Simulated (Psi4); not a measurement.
# wB97M-V/6-31G(d) (spherical functions, sweep point 7) run of PH3 (phosphine)

What is the vertical ionisation energy of PH3 (phosphine) at wB97M-V/6-31G* (spherical functions, sweep point 7)? 

The results are computed with Psi4 1.11.

4 further runs of the same task are left out: 4 set aside as unsound or not needed.

**1. The molecule**

PH3: 4 atoms, total charge 0, spin state singlet. As SMILES, `P`. Geometry: relaxed at PBE0-D4/def2-TZVP.

Bond lengths: P1–H2 1.420 Å, P1–H3 1.420 Å, P1–H4 1.420 Å. Angles: H2–P1–H3 93.1°, H2–P1–H4 93.1°, H3–P1–H4 93.1°.

**2. A single-point energy at wB97M-V/6-31G(d) (spherical functions, sweep point 7)**

Input file input.dat:

```
memory 1.6 GB

molecule {
  0 1
  P      0.346000    -0.326500    -0.332800
  H      0.630900    -0.034000     1.027000
  H     -1.005500    -0.663000    -0.057200
  H      0.028700     1.023500    -0.636900
  units angstrom
  symmetry c1
}

set basis 6-31G*
set puream true
set scf_type pk
set dft_radial_points 150
set dft_spherical_points 974

e_tot = energy('wb97m-v')
```

Started as:

```sh
$ psi4 input.dat output.dat -n 1
```

output.dat, cut to the lines that bear on the results:

```text
[...]
  Running in c1 symmetry.
[...]
  Nuclear repulsion =   17.542621841641523
[...]
  Multiplicity = 1
[...]
  Nalpha       = 9
  Nbeta        = 9
[...]
    Number of basis functions: 24
[...]
   @RKS iter   1:  -343.05341211805643   -3.19944e-01   6.95757e-03 DIIS/ADIIS
[...]
   @RKS iter   6:  -343.07844228861217   -2.62182e-08   9.07695e-07 DIIS
[...]
    Orbital Energies [Eh]
    ---------------------
    Doubly Occupied:
       1A    -77.359501     2A     -6.718745     3A     -4.830327
       4A     -4.830327     5A     -4.826326     6A     -0.762121
       7A     -0.479001     8A     -0.478967     9A     -0.364799
[...]
  @RKS Final Energy:  -343.07844228861217
   => Energetics <=
    Nuclear Repulsion Energy =             17.5426218416415232
    One-Electron Energy =                -508.4593988553889972
    Two-Electron Energy =                 166.1722588822601381
    DFT Exchange-Correlation Energy =     -18.4093612468491941
    Empirical Dispersion Energy =           0.0000000000000000
    VV10 Nonlocal Energy =                  0.0754370897243879
    Total Energy =                       -343.0784422886121092
[...]
 Multipole Moments:
 ------------------------------------------------------------------------------------
     Multipole            Electronic (a.u.)      Nuclear  (a.u.)        Total (a.u.)
 ------------------------------------------------------------------------------------
 L = 1.  Multiply by 2.5417464519 to convert [e a0] to [Debye]
 Dipole X            :          1.0030289           -1.2197313           -0.2167024
 Dipole Y            :         -0.9465291            1.1510724            0.2045433
 Dipole Z            :         -0.9649878            1.1733711            0.2083833
 Magnitude           :                                                    0.3636227
[...]
```

It took 40 s on 1 thread of Intel Xeon Platinum 8259CL at 2.50GHz (Skylake/Cascade Lake), shared host; peak memory 1.2 GiB.

**3. The doublet cation at the same level**

Input file job.inp:

```
memory 1600 MB

molecule geom {
  1 2
  P      0.346000    -0.326500    -0.332800
  H      0.630900    -0.034000     1.027000
  H     -1.005500    -0.663000    -0.057200
  H      0.028700     1.023500    -0.636900
  symmetry c1
}

set basis 6-31G*
set reference uks
set puream true
set scf_type pk
set dft_radial_points 150
set dft_spherical_points 974
set maxiter 150

e, wfn = energy("wb97m-v", return_wfn=True)
print_variables()
```

Started as:

```sh
$ psi4 job.inp job.out -n 1
```

job.out:

```text
[...]
  Running in c1 symmetry.
[...]
  Nuclear repulsion =   17.542621841641523
[...]
  Multiplicity = 2
[...]
  Nalpha       = 9
  Nbeta        = 8
[...]
    Number of basis functions: 24
[...]
   @UKS iter   1:  -342.67331873253409    6.01491e-02   5.29376e-03 ADIIS/DIIS
[...]
   @UKS iter   8:  -342.69088261205843   -9.00741e-09   7.70766e-07 DIIS
[...]
   @S^2 Observed:                7.510510816E-01
[...]
    Orbital Energies [Eh]
    ---------------------
    Alpha Occupied:
       1A    -77.722632     2A     -7.079334     3A     -5.196838
       4A     -5.187914     5A     -5.187914     6A     -1.085862
       7A     -0.780596     8A     -0.780558     9A     -0.720716
    Alpha Virtual:
      10A     -0.173783    11A     -0.173761    12A     -0.061722
      13A      0.099400    14A      0.103056    15A      0.103066
      16A      0.206461    17A      0.406866    18A      0.408039
      19A      0.408039    20A      0.469917    21A      0.469921
      22A      0.740103    23A      0.905398    24A      0.905458
[...]
  @UKS Final Energy:  -342.69088261205843
   => Energetics <=
    Nuclear Repulsion Energy =             17.5426218416415232
    One-Electron Energy =                -502.3891666045563511
    Two-Electron Energy =                 160.3476697352364511
    DFT Exchange-Correlation Energy =     -18.2643435058265737
    Empirical Dispersion Energy =           0.0000000000000000
    VV10 Nonlocal Energy =                  0.0723359214465266
    Total Energy =                       -342.6908826120584308
[...]
 Multipole Moments:
 ------------------------------------------------------------------------------------
     Multipole            Electronic (a.u.)      Nuclear  (a.u.)        Total (a.u.)
 ------------------------------------------------------------------------------------
 L = 1.  Multiply by 2.5417464519 to convert [e a0] to [Debye]
 Dipole X            :          1.1026660           -1.2197313           -0.1170653
 Dipole Y            :         -1.0405852            1.1510724            0.1104872
 Dipole Z            :         -1.0607821            1.1733711            0.1125890
 Magnitude           :                                                    0.1964383
[...]
```

It took 56 s on 1 thread of Intel Xeon Platinum 8259CL at 2.50GHz (Skylake/Cascade Lake), shared host; peak memory 1.2 GiB.

**4. Outcome**

Level: wB97M-V/6-31G* (spherical functions, sweep point 7).

| quantity | value |
| --- | --- |
| singlet PH3: total energy | -343.07844 Eh |
| singlet PH3: dipole moment | 0.92 D |
| singlet PH3: HOMO energy | -9.93 eV |
| singlet PH3: LUMO energy | 3.15 eV |
| singlet PH3: HOMO–LUMO gap | 13.08 eV |
| doublet cation: total energy | -342.69088 Eh |
| doublet cation: HOMO energy (highest over α and β) | -19.61 eV |
| doublet cation: LUMO energy (lowest over α and β) | -11.05 eV |
| doublet cation: ⟨S²⟩ | 0.751 |
| vertical ionisation energy (to the doublet cation) | 10.546 eV |

In words: Removing an electron at fixed nuclei costs 10.55 eV (1018 kJ/mol). −ε(HOMO) before ionisation, 9.93 eV, is 0.62 eV below this ionisation energy.
